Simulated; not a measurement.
Born–Oppenheimer molecular dynamics of F2H2Si (5 atoms, charge 0, multiplicity 1). It starts from a relaxed structure.

Method: RKS r2SCANh-D4/def2-SVP.

```
ensemble        : NVT, Nosé–Hoover chain
time step       : 1 fs
steps asked     : 150
set temperature : 1000 K
thermostat      : time constant 100 fs, chain length 3
seed            : 244842
```

First frame:

```xyz
5
Properties=species:S:1:pos:R:3
Si 0.013 -0.022 -0.017
F 0.000 0.000 1.592
H 1.415 0.035 -0.478
F -0.750 1.299 -0.530
H -0.737 -1.207 -0.478
```

Q: What does the run give?

A: All steps were run.

```yaml
steps_done: 150
time_covered: 150 fs
mean_temperature_over_the_second_half: 705 K
spread_of_the_potential_energy_over_the_second_half: 28.7 meV per atom
mean_potential_energy_of_the_second_half_above_the_start: 56.9 meV per atom
```

The conserved energy stayed within 0.92 meV per atom of its start (net change 0.43 meV per atom), so the integration is sound. The mean temperature of the second half is 29 % below the set value. A run of 0.15 ps of so small a system gives no equilibrium averages.

Q: What happens to the structure?

A: The same pairs are bonded in the first frame and the last. Pairs count as bonded within 1.25 times the sum of covalent radii (0.12 Å more for H–H). Another seed would give other details.

Q: How do temperature and energy run in time?

A: 
```csv
time (fs),T (K),potential energy less start (eV),conserved less start (meV/atom)
0,1000,0.000,0.00
5,478,0.204,0.42
10,44,0.374,0.57
15,461,0.211,0.24
20,857,0.060,0.21
25,541,0.187,0.38
30,231,0.309,0.43
35,603,0.166,0.27
40,721,0.127,0.34
45,419,0.249,0.38
50,354,0.277,0.42
55,563,0.202,0.44
60,676,0.165,0.30
65,505,0.240,0.32
70,458,0.265,0.55
75,846,0.124,0.27
80,709,0.191,0.29
85,290,0.363,0.53
90,307,0.362,0.64
95,896,0.144,0.27
100,1075,0.096,0.08
105,209,0.450,0.84
110,556,0.320,0.42
115,1310,0.049,0.07
120,813,0.272,0.64
125,219,0.515,0.75
130,406,0.447,0.57
135,1192,0.161,0.44
140,1193,0.193,0.43
145,529,0.471,0.79
150,942,0.324,0.43
```

Time of the run: 4.9 min on 1 thread of Arm Neoverse V1, on a shared host, peak memory 0.11 GiB.
